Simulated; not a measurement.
# [S2]−: levels of theory compared

Aim: a comparison of 6 runs (UHF/STO-3G, U-r2SCAN0/STO-3G, UB3LYP/STO-3G, UBHLYP/STO-3G, UCAM-B3LYP/STO-3G, RPA@PBE/STO-3G) of [S2]−. 

The calculation is run with an electronic-structure code.

31 further runs of the same task are left out: 28 that didn't finish, 3 set aside as unsound or not needed.

**1. The system as given**

[S2]−: 2 atoms, total charge -1, spin state doublet. The S2–S1 distance was set to 2.966 Å, away from the relaxed value.

Bond lengths: S1–S2 2.966 Å.

**2. The energy at UHF/STO-3G (run 1)**

input.yaml reads:

```yaml
crystal:
  periodic: [false, false, false]
  atoms:
    - {symbol: S, position_ang: [1.357116, -1.152833, -0.860010]}
    - {symbol: S, position_ang: [-0.678550, 0.576410, 0.430000]}
basis:
  gaussian:
    orbitals: STO-3G
total_charge: -1
magnetization:
  spin_polarized: true
  initial_magnetization: 1
hamiltonian:
  xc: hf
accuracy: high
```

On the command line:

```sh
$ dft run input.yaml --threads 1 --pin off --max-ram 2610MiB --events-out events.jsonl --progress --plain --runs-dir runs
```

The log of the run:

```text
Warning: RAYON_NUM_THREADS=1 ignored (pool sized by the plan → 1); use --threads N
Functional definition: HF
  name "HF"
  exchange = exact_x
  correlation = 0
277 factors; integrals over basis functions are off by at most 9.4e-9 eV
mean field evaluation 1: about -21386.0475 eV, gradient 9.8e-1 eV
mean field evaluation 2: about -21386.0532 eV, gradient 9.6e-1 eV
mean field evaluation 4: about -21386.0614 eV, gradient 2.8e-4 eV
mean field evaluation 8: about -21386.0614 eV, gradient 3.9e-5 eV
mean field evaluation 16: about -21386.6541 eV, gradient 3.7e0 eV
mean field evaluation 32: about -21389.2253 eV, gradient 7.8e-4 eV
mean field evaluation 64: about -21388.4320 eV, gradient 9.4e-2 eV
mean field evaluation 96: about -21389.0721 eV, gradient 2.0e-7 eV
mean field evaluation 128: about -21386.0475 eV, gradient 9.8e-1 eV
mean field evaluation 160: about -21389.2231 eV, gradient 1.8e-2 eV
mean field evaluation 192: about -21389.1378 eV, gradient 2.9e-1 eV
mean field evaluation 224: about -21389.2209 eV, gradient 7.2e-2 eV
mean field evaluation 256: about -21389.2197 eV, gradient 7.0e-3 eV
mean field evaluation 288: about -21388.6493 eV, gradient 8.2e-4 eV
mean field evaluation 320: about -21386.0614 eV, gradient 3.9e-2 eV
mean field evaluation 352: about -21389.2197 eV, gradient 7.0e-6 eV
mean field -21389.22533237 eV, -786.0395328270 hartree, gradient 2.2e-8 eV, S^2 1.706180; 15 other end points of the search recorded, 0 dependent functions left out
reference -21389.22533237 eV, -786.0395328270 hartree; 17, 16 occupied and 1, 2 virtual orbitals, 277 factors
Total energy: -21389.22533237 eV, -786.0395328270 hartree
```

Run time: 0.86 s. Hardware: 1 thread of Arm Neoverse V1, shared host.

**3. A single-point energy at U-r2SCAN0/STO-3G (run 2)**

input.yaml reads:

```yaml
crystal:
  periodic: [false, false, false]
  atoms:
    - symbol: S
      position_ang: [1.357116, -1.152833, -0.860010]
    - symbol: S
      position_ang: [-0.678550, 0.576410, 0.430000]
basis:
  gaussian: {orbitals: STO-3G}
total_charge: -1
magnetization: {spin_polarized: true, initial_magnetization: 1}
hamiltonian: {xc: {name: r2SCAN0}}
accuracy: high
```

On the command line:

```sh
$ dft run input.yaml --threads 1 --pin off --max-ram 2610MiB --events-out events.jsonl --progress --plain --runs-dir runs
```

The log of the run:

```text
Warning: RAYON_NUM_THREADS=1 ignored (pool sized by the plan → 1); use --threads N
Functional definition: r2SCAN0
  name "r2SCAN0"
  parameter a = 0.25
  parameter k0 = 0.174
  parameter k1 = 0.065
  parameter a1 = 4.9479
  exchange = (1 - a)*r2scan_x(k0 = k0, k1 = k1, a1 = a1) + a*exact_x
  correlation = r2scan_c
277 factors; integrals over basis functions are off by at most 9.4e-9 eV
mean field evaluation 1: about -21420.6776 eV, gradient 5.9e-1 eV
mean field evaluation 2: about -21420.6819 eV, gradient 1.1e-1 eV
mean field evaluation 4: about -21420.6650 eV, gradient 7.6e-3 eV
mean field evaluation 8: about -21420.6650 eV, gradient 4.6e-5 eV
mean field evaluation 16: about -21420.6650 eV, gradient 6.4e-7 eV
mean field evaluation 32: about -21421.3457 eV, gradient 7.0e-2 eV
mean field evaluation 64: about -21421.3628 eV, gradient 5.4e-9 eV
mean field evaluation 96: about -21421.1165 eV, gradient 3.0e-2 eV
mean field evaluation 128: about -21421.1169 eV, gradient 2.1e-2 eV
mean field evaluation 160: about -21420.6821 eV, gradient 2.1e-3 eV
mean field evaluation 192: about -21421.3214 eV, gradient 1.8e-1 eV
mean field -21421.36279925 eV, -787.2205629513 hartree, gradient 7.3e-8 eV, S^2 1.564597; 12 other end points of the search recorded, 0 dependent functions left out
reference -21421.36279957 eV, -787.2205629631 hartree; 17, 16 occupied and 1, 2 virtual orbitals, 277 factors
Total energy: -21421.36279957 eV, -787.2205629631 hartree
```

Wall time 24 s (1 thread of Arm Neoverse V1, shared host); peak memory 0.18 GiB.

Runs 3 to 4 aren't shown in full; the table further down has their settings and results.

**4. The energy at UCAM-B3LYP/STO-3G (run 5)**

input.yaml reads:

```yaml
crystal:
  periodic: [false, false, false]
  atoms:
    - {symbol: S, position_ang: [1.357116, -1.152833, -0.860010]}
    - {symbol: S, position_ang: [-0.678550, 0.576410, 0.430000]}
basis:
  gaussian:
    orbitals: STO-3G
hamiltonian:
  xc: {name: CAM-B3LYP}
magnetization:
  spin_polarized: true
  initial_magnetization: 1
accuracy: high
total_charge: -1
```

On the command line:

```sh
$ dft run input.yaml --threads 1 --pin off --max-ram 2610MiB --events-out events.jsonl --progress --plain --runs-dir runs
```

The log of the run:

```text
Warning: RAYON_NUM_THREADS=1 ignored (pool sized by the plan → 1); use --threads N
Functional definition: CAM-B3LYP
  name "CAM-B3LYP"
  parameter alpha = 0.19
  parameter beta = 0.46
  parameter omega = 0.33/bohr
  parameter ac = 0.81
  exchange = (1 - alpha - beta)*b88_x + beta*b88_x_sr(omega) + alpha*exact_x + beta*exact_x_lr(omega)
  correlation = (1 - ac)*vwn5_c + ac*lyp_c
277 factors; integrals over basis functions are off by at most 9.4e-9 eV
110 factors; integrals over basis functions are off by at most 1.9e-9 eV
mean field evaluation 1: about -21420.0102 eV, gradient 3.5e-1 eV
mean field evaluation 2: about -21420.0113 eV, gradient 3.0e-2 eV
mean field evaluation 4: about -21420.0017 eV, gradient 8.7e-3 eV
mean field evaluation 8: about -21420.0017 eV, gradient 2.3e-5 eV
mean field evaluation 16: about -21420.0017 eV, gradient 1.5e-7 eV
mean field evaluation 32: about -21420.7806 eV, gradient 2.4e-2 eV
mean field evaluation 64: about -21420.7931 eV, gradient 6.8e-2 eV
mean field evaluation 96: about -21420.5332 eV, gradient 4.0e-1 eV
mean field evaluation 128: about -21420.7824 eV, gradient 5.8e-2 eV
mean field -21420.79435540 eV, -787.1996730251 hartree, gradient 7.7e-8 eV, S^2 1.533822; 11 other end points of the search recorded, 0 dependent functions left out
reference -21420.79436699 eV, -787.1996734511 hartree; 17, 16 occupied and 1, 2 virtual orbitals, 277 factors
Total energy: -21420.79436699 eV, -787.1996734511 hartree
```

Run time: 8.7 s. Hardware: 1 thread of Arm Neoverse V1, shared host; peak memory 0.11 GiB.

**5. A single-point energy at RPA@PBE/STO-3G (run 6)**

Edit input.yaml of step 4 so:

```diff
@@ -8,4 +8,3 @@
     orbitals: STO-3G
-hamiltonian:
-  xc: {name: CAM-B3LYP}
+total_charge: -1
 magnetization:
@@ -13,3 +12,7 @@
   initial_magnetization: 1
+hamiltonian:
+  xc: pbe
+correlation:
+  method: rpa
+  frozen_orbitals: {S: 5}
 accuracy: high
-total_charge: -1
```

On the command line:

```sh
$ dft run input.yaml --threads 1 --pin off --max-ram 2610MiB --events-out events.jsonl --progress --plain --runs-dir runs
```

The log of the run:

```text
Warning: RAYON_NUM_THREADS=1 ignored (pool sized by the plan → 1); use --threads N
Functional definition: PBE
  name "PBE"
  parameter kappa = 0.804
  parameter beta = 0.06672455060314922
  exchange = pbe_x(kappa = kappa, mu = beta*pi^2/3)
  correlation = pbe_c(beta = beta)
277 factors; integrals over basis functions are off by at most 9.4e-9 eV
mean field evaluation 1: about -21411.8008 eV, gradient 1.2e0 eV
mean field evaluation 2: about -21411.7874 eV, gradient 1.2e0 eV
mean field evaluation 4: about -21411.8094 eV, gradient 3.4e-2 eV
mean field evaluation 8: about -21411.8632 eV, gradient 1.6e-1 eV
mean field evaluation 16: about -21411.8008 eV, gradient 1.2e0 eV
mean field evaluation 32: about -21411.8085 eV, gradient 4.3e-2 eV
mean field evaluation 64: about -21411.4060 eV, gradient 1.8e-1 eV
mean field evaluation 96: about -21411.8631 eV, gradient 5.1e-2 eV
mean field evaluation 128: about -21410.6868 eV, gradient 1.3e0 eV
mean field evaluation 160: about -21411.8604 eV, gradient 1.1e-1 eV
mean field evaluation 192: about -21411.3896 eV, gradient 1.3e-2 eV
mean field -21411.86339251 eV, -786.8714661923 hartree, gradient 7.7e-9 eV, S^2 1.180527; 17 other end points of the search recorded, 0 dependent functions left out
10 core orbitals not correlated: weight in the atoms' cores, before any rotation towards them, 1.000 or more for the frozen orbitals, at most 0.000 for the correlated occupied ones
reference -21385.96491019 eV, -785.9197145218 hartree; 7, 6 occupied and 1, 2 virtual orbitals, 277 factors
Total energy: -21391.47538121 eV, -786.1222205966 hartree
```

Run time: 8.4 s. Hardware: 1 thread of Arm Neoverse V1, shared host; peak memory 0.11 GiB.

**6. Overview of the runs**

```csv
run,level,frozen core orbitals,energy (Eh),⟨S²⟩,wall time
1,UHF/STO-3G,–,-786.039533,1.706,0.86 s
2,U-r2SCAN0/STO-3G,–,-787.220563,1.565,24 s
3,UB3LYP/STO-3G,–,-787.234681,1.434,7.8 s
4,UBHLYP/STO-3G,–,-787.254846,1.585,7.2 s
5,UCAM-B3LYP/STO-3G,–,-787.199673,1.534,8.7 s
6,RPA@PBE/STO-3G,10,-786.122221,1.181,8.4 s
```

**7. What came out**

| quantity | value |
| --- | --- |
| run 6: total energy | -786.12222 Eh |
| run 6: RPA correlation energy (valence) | -202.5 mEh |
| run 6: ⟨S²⟩ of the reference determinant | 1.181 |

What this shows: Totals of different functionals can't be ranked against each other. In runs 1, 2, 3, 4, 5, 6 the basis is minimal, so the values are rough. Spin contamination of the reference: run 1 ⟨S²⟩ = 1.71, run 4 ⟨S²⟩ = 1.58, run 2 ⟨S²⟩ = 1.56, run 5 ⟨S²⟩ = 1.53, run 3 ⟨S²⟩ = 1.43, run 6 ⟨S²⟩ = 1.18. Where it is this large, the reference is a mixture of spin states, and values that rest on it are in doubt. All runs together took 57 s, the longest 24 s.
